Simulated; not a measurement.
The gradient vanishes at this geometry of hydrogen sulfide.

```xyz
3

S     -0.0202     0.6148    -0.0062
H     -0.9551    -0.3391     0.0129
H      0.9753    -0.2757    -0.0067
```
Charge 0, spin multiplicity 1.

Q: Is this stationary point a minimum or a saddle point for frozen-core MP2/def2-TZVP, restricted? Give the evidence from the Hessian.

A: Minimum. Vibrational wavenumbers (cm⁻¹): 1234, 2779, 2797. No other multiplicity that converged ends lower.
